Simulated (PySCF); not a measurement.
Identify the unknown among the candidates.

| technique | computed result |
| --- | --- |
| UV, strongest line | among the 6 lowest singlet transitions: S5 at 7.91 eV (157 nm, f = 0.093) [TDDFT PBE0/def2-SVPD] |
| Polarisability | 51.0 au [PBE0/def2-SVPD] |
| UV, first state | lowest singlet excitation: 5.93 eV (209 nm, f = 0.001) [TDDFT PBE0/def2-SVPD] |
| 13C NMR | chemical shifts (computed TMS as zero) by class: 164.9 (2 C), 75.5 (1 C) ppm [GIAO PBE0/pcSseg-1] |
| NMR, other nuclei | isotropic shieldings of nuclei other than C and H, by class: -104 (2 O), 98 (2 O) ppm [GIAO PBE0/pcSseg-1] |
| Dipole | 0.22 D [PBE0/def2-SVPD] |
| Triplet | lowest triplet excitation (Tamm–Dancoff): 5.33 eV [TDA PBE0/def2-SVPD] |
| 1H NMR | chemical shifts (computed TMS as zero) by class: 8.16 (2 H), 6.43 (2 H) ppm [GIAO PBE0/pcSseg-1] |
| Rotational structure | rotational constants A, B, C: 9.018, 1.409, 1.317 GHz [GFN2-xTB] |

Electronic properties: PySCF, gas phase, density fitting. Levels stand in brackets. The structure is a single GFN2-xTB conformer in the gas phase; no vibrational or solvent corrections. Each NMR value is the plain mean over a class of atoms that symmetry, rotation or inversion makes alike.

Problem. Which candidate is it?
A. `O=C(O)CC(=O)O`
B. `C=C=CCOC`
C. `O=COCOC=O`
D. `COC[C@H](C)C=O`

Solution. C. It is `O=COCOC=O`. Numbering: `[O:1]=[CH:2][O:3][CH2:4][O:5][CH:6]=[O:7]`. Its formula, C3H4O4, gives 2 degrees of unsaturation: 0 rings and 2 π bonds in the structure found. 3 carbons fall into 2 classes; from least to most shielded: ester carbonyl carbon [C2/C6] (164.9 ppm, 2 C), sp3 carbon bearing two oxygens [C4] (75.5 ppm). Hydrogen classes from least to most shielded: 2 H on 2 ester carbonyl carbons, C2/C6 (8.16 ppm), 2 H on an sp3 carbon bearing two oxygens, C4 (6.43 ppm). The other shieldings belong to: -104 ppm, ester carbonyl oxygen [O1/O7]; 98 ppm, ester single-bonded oxygen [O3/O5]. By its constants the optimised geometry is an asymmetric top.

The others, at the same levels:
- `O=C(O)CC(=O)O` fails: its computed 13C shifts are 170.7 (2 C), 43.5 (1 C) ppm, 1H shifts are 6.28 (2 H), 3.45 (2 H) ppm and rotational constant A is 4.995 GHz (against 9.018 GHz).
- `C=C=CCOC` fails: it has 8 hydrogens where the 1H data count 4; its computed 13C shifts are 221.7 (1 C), 93.1 (1 C), 77.6 (1 C), 76.4 (1 C), 58.3 (1 C) ppm, 1H shifts are 5.26 (1 H), 4.91 (2 H), 4.25 (2 H), 3.44 (3 H) ppm and lowest triplet excitation (Tamm–Dancoff) is 4.62 eV (against 5.33 eV).
- `COC[C@H](C)C=O` fails: it has 10 hydrogens where the 1H data count 4; its computed 13C shifts are 208.5 (1 C), 76.5 (1 C), 61.6 (1 C), 52.5 (1 C), 14.4 (1 C) ppm, 1H shifts are 9.93 (1 H), 4.08 (1 H), 3.58 (3 H), 2.98 (1 H), 2.40 (1 H), 1.27 (3 H) ppm and rotational constant A is 4.457 GHz (against 9.018 GHz).

Each candidate is one conformer, not necessarily the lowest. The conformers computed, where there is a choice (atom-mapped SMILES and torsion angles):
- `[O:1]=[CH:2][O:3][CH2:4][O:5][CH:6]=[O:7]`: O1–C2–O3–C4 3°, C2–O3–C4–O5 92°, O3–C4–O5–C6 96°, C4–O5–C6–O7 3°
- `[O:1]=[C:2]([OH:3])[CH2:4][C:5](=[O:6])[OH:7]`: O1–C2–C4–C5 74°, C2–C4–C5–O6 74°, H–O3–C2–O1 -2°, H–O7–C5–C4 177°
- `[CH2:1]=[C:2]=[CH:3][CH2:4][O:5][CH3:6]`: C2–C3–C4–O5 121°, C3–C4–O5–C6 -70°
- `[CH3:1][O:2][CH2:3][C@H:4]([CH3:5])[CH:6]=[O:7]`: C1–O2–C3–C4 -178°, O2–C3–C4–C5 -69°, C3–C4–C6–O7 -8°

Wall-clock times: PBE0/pcSseg-1 NMR shielding (4 runs, 11 to 17 atoms), 10 to 20 s each; TDDFT PBE0/def2-SVPD (2 runs, 11 to 14 atoms), 20 to 22 s each. They ran on one thread of Intel Xeon Platinum 8488C (where recorded). This isn't a like-for-like benchmark. Some hosts were shared with other jobs, which can slow a run.
